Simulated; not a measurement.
in.yaml

```yaml
crystal:
  periodic: [false, false, false]
  atoms:
    - {symbol: F, position_ang: [0.000000, 0.000000, 0.000000]}
    - {symbol: Ga, position_ang: [0.000000, 0.000000, 1.763700]}
basis:
  gaussian: {orbitals: cc-pVDZ}
correlation: {active_space: {window: {electrons: 2, orbitals: 2}, states: [{multiplicity: 1, irrep: T2g, weights: [1]}]}}
scf: {lower_state_search: light}
```

```sh
$ dft run in.yaml --threads 1 --pin off --events-out ev --progress --plain --max-ram 2393MiB
```

Q: One thing in this input was set wrong on purpose, beside settings that are merely unusual. What is the gravest fault, and what does the program do?

A: Irrep not in the group. How the run ends: stopped by an error.
```
749 factors; integrals over basis functions are off by at most 2.0e-7 eV
mean field evaluation 1: about -55038.8563 eV, gradient 3.1e1 eV
mean field evaluation 2: about -55038.9145 eV, gradient 3.2e1 eV
mean field evaluation 4: about -55040.8367 eV, gradient 1.2e0 eV
mean field evaluation 8: about -55040.8616 eV, gradient 2.6e-1 eV
mean field -55040.86206445 eV, -2022.7143728321 hartree, gradient 1.4e-6 eV, S^2 0.000000; 0 other end points of the search recorded, 0 dependent functions left out
reference -55040.86206445 eV, -2022.7143728321 hartree; 20, 20 occupied and 21, 21 virtual orbitals, 749 factors
Error: the irrep T2g is not accepted for these orbitals, which take A1, B1, B2, A2, or 1 to 4
```

The calculation behind this (2 atoms in its input) lasted 6.5 s of wall time on one thread of Intel Xeon at 2.5 GHz. The host was shared with other jobs. The program was a development build.
